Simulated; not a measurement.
The input, for the program:

```yaml
crystal:
  periodic: [false, false, false]
  atoms:
    - {symbol: Si, position_ang: [0.000000, 0.000000, 0.000000]}
    - {symbol: N, position_ang: [0.000000, 0.000000, 1.563809]}
basis:
  gaussian: {orbitals: cc-pVTZ}
total_charge: 1
magnetization: {spin_polarized: true, initial_magnetization: 0}
correlation: {method: ccsdt_q, electrons: outside_noble_gas}
```

```sh
$ dft run in.yaml --threads 1 --pin off --events-out ev --progress --plain --max-ram 2393MiB
```

Log:

```
749 factors; integrals over basis functions are off by at most 1.8e-7 eV
mean field evaluation 1: about -9310.3128 eV, gradient 5.9e1 eV
mean field evaluation 2: about -9310.4620 eV, gradient 5.9e1 eV
mean field evaluation 4: about -9328.2383 eV, gradient 1.0e1 eV
mean field evaluation 8: about -9329.7518 eV, gradient 9.6e-1 eV
mean field evaluation 16: about -9329.7988 eV, gradient 4.9e-5 eV
mean field evaluation 32: about -9332.3988 eV, gradient 1.0e0 eV
mean field evaluation 64: about -9331.3174 eV, gradient 6.8e-1 eV
mean field evaluation 96: about -9329.7987 eV, gradient 3.2e-2 eV
mean field evaluation 128: about -9332.3615 eV, gradient 2.8e-6 eV
mean field evaluation 160: about -9322.3296 eV, gradient 2.8e1 eV
...
mean field -9332.42989314 eV, -342.9604728247 hartree, gradient 2.8e-6 eV, S^2 1.151686; 24 other end points of the search recorded, 0 dependent functions left out
determinant -9332.42989314 eV, -342.9604728247 hartree, with singles and doubles -9338.53894417 eV, -343.1849763093 hartree
determinant -9332.36150099 eV, -342.9579594596 hartree, with singles and doubles -9338.35731969 eV, -343.1783017326 hartree
determinant -9332.20825819 eV, -342.9523278905 hartree, with singles and doubles -9338.71848508 eV, -343.1915743160 hartree
determinant -9331.32342292 eV, -342.9198107943 hartree, with singles and doubles -9337.66166831 eV, -343.1527370161 hartree
determinant -9329.79876717 eV, -342.8637807289 hartree, with singles and doubles -9338.25886317 eV, -343.1746835224 hartree
determinant -9328.00891115 eV, -342.7980047331 hartree, with singles and doubles -9333.94026093 eV, -343.0159778171 hartree
determinant -9332.42989314 eV, -342.9604728247 hartree, with singles and doubles -9338.68430364 eV, -343.1903181711 hartree
determinant -9332.36150099 eV, -342.9579594596 hartree, with singles and doubles -9338.30623254 eV, -343.1764243145 hartree
determinant -9332.20825819 eV, -342.9523278905 hartree, with singles and doubles -9338.67812258 eV, -343.1900910213 hartree
determinant -9329.79876717 eV, -342.8637807289 hartree, with singles and doubles -9338.15812376 eV, -343.1709814173 hartree
determinant -9330.64095053 eV, -342.8947303963 hartree, with singles and doubles -9337.27397285 eV, -343.1384894705 hartree
determinant -9330.61576736 eV, -342.8938049319 hartree, with singles and doubles -9337.34781972 eV, -343.1412032931 hartree
6 core orbitals not correlated: weight in the atoms' cores, before any rotation towards them, 1.000 or more for the frozen orbitals, at most 0.000 for the correlated occupied ones
reference -9332.42989314 eV, -342.9604728247 hartree; 4, 4 occupied and 54, 54 virtual orbitals, 749 factors
second order -4.98736082 eV of doubles, -0.00000000 eV of singles
...
cycle   5  -6.89602470 eV  change   -2.5e-6 eV  update   1.7e-6
cycle   6  -6.89602689 eV  change   -2.2e-6 eV  update   1.6e-6
cycle   7  -6.89602883 eV  change   -1.9e-6 eV  update   1.3e-6
cycle   8  -6.89603067 eV  change   -1.8e-6 eV  update   1.0e-6
cycle   9  -6.89603326 eV  change   -2.6e-6 eV  update   7.9e-7
cycle  10  -6.89603429 eV  change   -1.0e-6 eV  update   4.8e-7
cycle  11  -6.89603477 eV  change   -4.8e-7 eV  update   3.1e-7
cycle  12  -6.89603482 eV  change   -4.6e-8 eV  update   2.0e-7
cycle  13  -6.89603488 eV  change   -6.0e-8 eV  update   1.4e-7
cycle  14  -6.89603487 eV  change    7.5e-9 eV  update   1.2e-7
perturbative correction -0.30004617 eV, -0.0110264935 hartree
WARN: the results are in doubt because among natural orbitals full CI differs from the method by +0.733 eV
Total energy: -9339.62597418 eV, -343.2249239252 hartree
In doubt: among natural orbitals full CI differs from the method by +0.733 eV
```

The determinant's ⟨S²⟩ is 1.15 against 0.00 for a pure state. The T1 diagnostic is 0.271, too large for the energy to be relied on.

Ran on 1 thread of Arm Neoverse V1, shared host: 7.8 min wall, 0.92 GiB peak host memory.
